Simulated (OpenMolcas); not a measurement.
**HS (SMILES [SH]) at 6 levels**

Aim: a comparison of 6 runs (UHF/3-21G, U-r2SCAN/3-21G, UB3LYP/3-21G, USVWN5/3-21G, ROMP2/3-21G, ROCCSD(T)/3-21G) of HS. 

The results are computed with OpenMolcas 26.06.

3 further runs of the same task are left out: 1 that didn't finish, 2 set aside as unsound or not needed.

## Step 1: The molecule

HS: 2 atoms, total charge 0, spin state doublet. As SMILES, `[SH]`. The S1–H2 distance was set to 1.682 Å, away from the relaxed value.

Bond lengths: S1–H2 1.682 Å.

## Step 2: A single-point energy at UHF/3-21G (run 1)

mol.xyz reads:

```xyz
2

S      0.861880    -0.281728     0.443211
H     -0.574560     0.187810    -0.295460
```

mol.input reads:

```
* HS Hartree-Fock
>>> EXPORT MOLCAS_PRINT=2
&gateway
baslib
$CurrDir
coord
mol.xyz
basis
3-21G
group
NoSym
&seward
&scf
uhf
spin
2
thresholds
1e-10 1e-07 1e-07 1e-05
prorbitals
1 1
```

The basis set 3-21G is read from a file made from the Basis Set Exchange's data (not shown).

On the command line:

```
$ export MOLCAS_MEM=1860
$ pymolcas mol.input > mol.log
```

Output:

```text
--- Start Module: gateway ---
[...]
--- Stop Module: gateway /rc=_RC_ALL_IS_WELL_ ---
--- Start Module: seward ---
[...]
      Basis functions           15
--- Stop Module: seward /rc=_RC_ALL_IS_WELL_ ---
--- Start Module: scf ---
[...]
       Convergence after  13 Iterations
[...]
::    Total SCF energy                               -396.0919511542
[...]
      Total spin, S                                     0.5320914699
[...]
      Total electronic charge=   17.000000
      Total            charge=   -0.000000
[...]
      Dipole Moment (debye):
      Origin of the operator (angstrom)=    0.8180   -0.2674    0.4206
                   X= -8.9922E-01               Y=  2.9393E-01               Z= -4.6241E-01           Total=  1.0530E+00
      Quadrupole Moment (debye*angstrom):
[...]
--- Stop Module: scf /rc=_RC_ALL_IS_WELL_ ---
[...]
```

Run time: 1.8 s. Hardware: 1 thread of Arm Neoverse V1, shared host; peak memory 0.37 GiB.

## Step 3: The energy at U-r2SCAN/3-21G (run 2)

mol.xyz is that of step 2.

mol.inp reads:

```
&GATEWAY
  BASLIB = $CurrDir
  COORD = mol.xyz
  BASIS = 3-21G
  GROUP = NoSym

&SEWARD
  GRIDINPUT
  Grid=UltraFine
  End of Grid

&SCF
  UHF
  SPIN = 2
  KSDFT = 2
  1.0 MGGA_X_R2SCAN
  1.0 MGGA_C_R2SCAN
  THRESHOLDS = 1e-10 1e-07 1e-07 1e-05
  PRORBITALS = 1 1
```

The basis set 3-21G is read from a file made from the Basis Set Exchange's data (not shown).

On the command line:

```
$ export MOLCAS_MEM=1860
$ pymolcas mol.inp > mol.log
```

Output:

```text
--- Start Module: gateway ---
[...]
--- Stop Module: gateway /rc=_RC_ALL_IS_WELL_ ---
--- Start Module: seward ---
[...]
      Basis functions           15
--- Stop Module: seward /rc=_RC_ALL_IS_WELL_ ---
--- Start Module: scf ---
[...]
       Convergence after  30 Iterations
[...]
::    Total KS-DFT energy                            -396.6881652522
[...]
      Total spin, S                                     0.5022942846
[...]
      Total electronic charge=   17.000000
      Total            charge=   -0.000000
[...]
      Dipole Moment (debye):
      Origin of the operator (angstrom)=    0.8180   -0.2674    0.4206
                   X= -9.8040E-01               Y=  3.2047E-01               Z= -5.0416E-01           Total=  1.1481E+00
      Quadrupole Moment (debye*angstrom):
[...]
--- Stop Module: scf /rc=_RC_ALL_IS_WELL_ ---
[...]
```

Wall time 8.1 s (1 thread of Arm Neoverse V1, shared host); peak memory 0.37 GiB.

Runs 3 to 5 aren't shown in full; the table further down has their settings and results.

## Step 4: A single-point energy at ROCCSD(T)/3-21G (run 6)

mol.xyz is that of step 3.

mol.input reads:

```
* HS CCSD(T)
>>> EXPORT MOLCAS_PRINT=2

&GATEWAY
  BASLIB=$CurrDir
  COORD=mol.xyz
  BASIS=3-21G
  GROUP=NoSym

&SEWARD

&SCF
  UHF
  SPIN=2
  THRESHOLDS=1e-10 1e-07 1e-07 1e-05
  PRORBITALS=1 1

&RASSCF
  FILEORB=$Project.UnaOrb
  SPIN=2
  NACTEL=1 0 0
  INACTIVE=8
  RAS2=1
  OUTORBITALS=Canonical
  ORBLISTING=Nothing

&MOTRA
  JOBIPH
  FROZEN=5

&CCSDT
  CCT
  TRIPLES=3
  ITERATIONS=80
  ACCURACY=1e-08
  EXTRAPOLATION=5 4
```

The basis set 3-21G is read from a file made from the Basis Set Exchange's data (not shown).

On the command line:

```
$ export MOLCAS_MEM=1860
$ pymolcas mol.input > mol.log
```

Output:

```text
--- Start Module: gateway ---
[...]
--- Stop Module: gateway /rc=_RC_ALL_IS_WELL_ ---
[...]
      Basis functions           15
[...]
       Convergence after  13 Iterations
[...]
::    Total SCF energy                               -396.0919511542
[...]
      Total spin, S                                     0.5320914699
[...]
      Number of active orbitals                  1
[...]
      Spin quantum number                      0.5
[...]
      Active orbitals                            1
[...]
      Number of CSFs                             1
[...]
      Number of root(s) required                 1
[...]
      Convergence after  7 iterations
[...]
      printout of CI-coefficients larger than  0.05 for root  1
      energy=    -396.089992
      conf/sym  1     Coeff  Weight
             1  u   1.00000 1.00000
      Natural orbitals and occupation numbers for root  1
      sym 1:   1.000000
      ************************************************************************************************************************
      *                                                    Final results                                                     *
[...]
::    RASSCF root number  1 Total energy:   -396.08999249
[...]
      Total electronic charge=   17.000000
      Total            charge=   -0.000000
[...]
      Dipole Moment (debye):
      Origin of the operator (angstrom)=    0.8180   -0.2674    0.4206
                   X= -9.2073E-01               Y=  3.0096E-01               Z= -4.7347E-01           Total=  1.0782E+00
      Quadrupole Moment (debye*angstrom):
[...]
--- Start Module: motra ---
[...]
      *** WARNING: Default frozen orbitals is overwritten by user input.
      *** Default values:   5
[...]
--- Stop Module: motra /rc=_RC_ALL_IS_WELL_ ---
--- Start Module: ccsdt ---
[...]
      Convergence after                    17  Iterations
      Total energy (diff) :    -396.15367484       0.00000001
[...]
 METHOD                       : CCSD+T(CCSD)+<T3(1)WT1>+<T3(1)UT2> = CCSD(T)
[...]
       CCSD     =      -396.1536748358782
[...]
--- Stop Module: ccsdt /rc=_RC_ALL_IS_WELL_ ---
[...]
```

Run time: 2.7 s. Hardware: 1 thread of Arm Neoverse V1, shared host; peak memory 0.37 GiB.

## Step 5: The series

| run | level | integration grid | frozen core orbitals | energy (Eh) | dipole moment (D) | HOMO energy (eV) | LUMO energy (eV) | wall time |
| --- | --- | --- | --- | --- | --- | --- | --- | --- |
| 1 | UHF/3-21G | – | – | -396.091951 | 1.05 | -10.25 | 0.09 | 1.8 s |
| 2 | U-r2SCAN/3-21G | UltraFine | – | -396.688165 | 1.15 | -6.28 | -5.46 | 8.1 s |
| 3 | UB3LYP/3-21G | UltraFine | – | -396.760409 | 1.02 | -7.02 | -4.91 | 57 s |
| 4 | USVWN5/3-21G | UltraFine | – | -395.352554 | 1.19 | -6.14 | -5.93 | 2.8 s |
| 5 | ROMP2/3-21G | – | 5 | -396.138463 | – | – | – | 2.6 s |
| 6 | ROCCSD(T)/3-21G | – | 5 | -396.154185 | – | – | – | 2.7 s |

## Step 6: Outcome

| quantity | value |
| --- | --- |
| run 6: total energy | -396.15418 Eh |
| run 6: (T) correction | -0.51 mEh |

What this shows: Over runs 1, 2, 3, 4 the dipole moment (its size) runs from 1.02 D (UB3LYP/3-21G) to 1.19 D (USVWN5/3-21G). Totals of different functionals can't be ranked against each other. All runs together took 75 s, the longest 57 s.
